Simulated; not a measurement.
C₄H₁₀, charge -1, doublet, at the geometry of the source list (a state made from the parent by changing its charge; the spin is typed, not shown lowest) (a gas-phase anion, which may not be bound at this level); CAM-B3LYP/def2-SVP.

Here is a job for the program.
Input:
```yaml
crystal:
  periodic: [false, false, false]
  atoms:
    - {symbol: C, position_ang: [-0.03590000, 1.36340000, -0.48850000]}
    - {symbol: C, position_ang: [0.02980000, 0.12190000, 0.39650000]}
    - {symbol: C, position_ang: [1.26030000, -0.71250000, 0.05250000]}
    - {symbol: C, position_ang: [-1.23910000, -0.71120000, 0.23980000]}
    - {symbol: H, position_ang: [0.85810000, 1.97080000, -0.36510000]}
    - {symbol: H, position_ang: [-0.11450000, 1.07820000, -1.53570000]}
    - {symbol: H, position_ang: [-0.90090000, 1.97170000, -0.23340000]}
    - {symbol: H, position_ang: [0.10820000, 0.44330000, 1.44170000]}
    - {symbol: H, position_ang: [2.16890000, -0.12850000, 0.18190000]}
    - {symbol: H, position_ang: [1.21320000, -1.04820000, -0.98150000]}
    - {symbol: H, position_ang: [1.32210000, -1.58850000, 0.69450000]}
    - {symbol: H, position_ang: [-1.20550000, -1.58720000, 0.88380000]}
    - {symbol: H, position_ang: [-2.11770000, -0.12630000, 0.50310000]}
    - {symbol: H, position_ang: [-1.34700000, -1.04690000, -0.78970000]}
basis:
  gaussian:
    orbitals: def2-SVP
hamiltonian:
  xc: cam_b3lyp
total_charge: -1
magnetization: {spin_polarized: true, initial_magnetization: 1}
scf: {lower_state_search: full}
```

It wrote (shortened):

```
Functional definition: CAM-B3LYP
1212 factors; their error is unknown
320 factors; integrals over basis functions are off by at most 6.9e-6 eV
mean field evaluation 1: about -4299.9621 eV, gradient 2.2e1 eV
mean field evaluation 2: about -4300.8157 eV, gradient 1.8e1 eV
mean field evaluation 4: about -4302.3834 eV, gradient 5.7e-1 eV
mean field evaluation 8: about -4302.3567 eV, gradient 1.9e-1 eV
mean field evaluation 16: about -4302.3569 eV, gradient 5.4e-4 eV
mean field -4302.35693443 eV, -158.1087010982 hartree, gradient 5.8e-5 eV, S^2 0.750811; 4 other end points of the search recorded, 0 dependent functions left out
reference -4302.35706159 eV, -158.1087057710 hartree; 18, 17 occupied and 88, 89 virtual orbitals, 1212 factors
Total energy: -4302.35706159 eV, -158.1087057710 hartree
```
